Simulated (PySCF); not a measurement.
# NS (Mononitrogen monosulfide) at USVWN5/cc-pVTZ

Aim: the energy change on altering one bond length of NS (Mononitrogen monosulfide) at USVWN5/cc-pVTZ, from 2 runs. 

The results are computed with PySCF 2.14.0.

## (1) The molecule

NS: 2 atoms, total charge 0, spin state doublet. SMILES: `[N]=S`. The coordinates come from a GFN2-xTB relaxation.

Bond lengths: N1–S2 1.463 Å.

## (2) The energy at USVWN5/cc-pVTZ

Contents of calc.py:

```python
from pyscf import gto, dft

molecule = gto.Mole()
molecule.atom = 'N 0.000000 0.000000 0.000000; S 0.000000 0.000000 1.463180'
molecule.basis = 'cc-pvtz'
molecule.spin = 1
molecule.verbose = 3
molecule.charge = 0
molecule.max_memory = 1860
molecule.build()

ks = dft.UKS(molecule, xc='svwn')
ks.conv_tol = 1e-10
ks.grids.level = 5
ks.kernel()
if not ks.converged:
    ks = ks.newton().run(ks.mo_coeff, ks.mo_occ)

energy = ks.e_tot
print('E(%s) = %.9f' % ('SVWN5', energy))
```

The run is started by

```
$ OMP_NUM_THREADS=1 python calc.py
```

Standard output:

```text
SCF not converged.
SCF energy = -451.092209770235 after 50 cycles  <S^2> = 0.75365986  2S+1 = 2.0036565

WARN: HOMO -0.17050313107057627 > LUMO -0.1725184488095236 was found in the canonicalized orbitals.

converged SCF energy = -451.095286418342  <S^2> = 0.75220792  2S+1 = 2.0022067
E(SVWN5) = -451.095286418
```

It took 19 s on 1 thread of Arm Neoverse V2, shared host; peak memory 0.22 GiB.

## (3) The distorted shape, same level

Contents of run.py:

```python
from pyscf import gto, dft

mol = gto.M(
    atom=[
    ('N', (0.000000, 0.000000, -1.755820)),
    ('S', (0.000000, 0.000000, 1.463180)),
],
    spin=1,
    max_memory=1860,
    charge=0,
    verbose=3,
    basis='cc-pvtz',
)

myscf = dft.UKS(mol)
myscf.xc = 'svwn'
myscf.conv_tol = 1e-10
myscf.grids.level = 5
myscf.kernel()
if not myscf.converged:
    myscf = myscf.newton().run(myscf.mo_coeff, myscf.mo_occ)

etot = myscf.e_tot
print('Final energy', etot)
```

The run is started by

```
$ OMP_NUM_THREADS=1 python run.py
```

Standard output:

```text
converged SCF energy = -450.872258082279  <S^2> = 2.6025605  2S+1 = 3.3779049
Final energy -450.87225808227913
```

Run time: 11 s. Hardware: 1 thread of Arm Neoverse V2, shared host; peak memory 0.2 GiB.

## (4) Outcome

At USVWN5/cc-pVTZ:

```
                                                         quantity          value
                                        first shape: total energy  -451.09529 Eh
                                       first shape: dipole moment         1.91 D
                  first shape: HOMO energy (highest over α and β)       -4.64 eV
                                                first shape: ⟨S²⟩          0.752
                                    distorted shape: total energy  -450.87226 Eh
                                   distorted shape: dipole moment         0.20 D
              distorted shape: HOMO energy (highest over α and β)       -6.09 eV
               distorted shape: LUMO energy (lowest over α and β)       -6.05 eV
                                            distorted shape: ⟨S²⟩          2.603
energy change with the N1–S2 bond stretched from 1.463 to 3.219 Å       6.069 eV
```

With the N1–S2 bond stretched from 1.463 to 3.219 Å the energy rises by 6.07 eV (140 kcal/mol). The first shape isn't relaxed at this level, so the change isn't measured from a minimum. ⟨S²⟩ (distorted shape) is 2.60 where a pure doublet has 0.75: the reference is spin-contaminated.
